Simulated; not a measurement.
BH$_{6}$P (`[BH3-][PH3+]`). Charge 0, multiplicity 1.

```xyz
8

B    -0.784    0.708   -0.289
P     0.583   -0.527    0.215
H    -1.798    0.205    0.137
H    -0.711    0.743   -1.496
H    -0.463    1.735    0.263
H     0.760   -0.794    1.586
H     1.912   -0.226   -0.141
H     0.499   -1.845   -0.275
```

Q: List the harmonic frequencies (cm⁻¹, unscaled) at PBE0-D4/def2-TZVP. (Estimate.)

A: the program gave: 247, 378, 379, 576, 831, 831, 1013, 1087, 1123, 1123, 1140, 1140, 2455, 2476, 2485, 2485, 2546, 2546.

Q: Is this a minimum?

A: Yes, all 18 modes are real.

Q: Give the ideal-gas thermochemistry at 298.15 K and 1 bar (rigid rotor, harmonic oscillator; point group C3v, symmetry number 3).

A: Zero-point energy 148.7 kJ/mol; H(298) − E = 162.9 kJ/mol; entropy 258.7 J/(mol·K), of which translation 157.1, rotation 80.4, vibration 21.3; G(298) − E = 85.7 kJ/mol.

Q: Rotational constants (cm⁻¹)?

A: 1.906, 0.363, 0.363.

Wall times of runs on this molecule (8 atoms): PBE0-D4/def2-TZVP relaxation, 12 s; PBE0-D4/def2-TZVP vibrational analysis, 65 s. They ran on 2 threads (processor not recorded). The program was a development build.
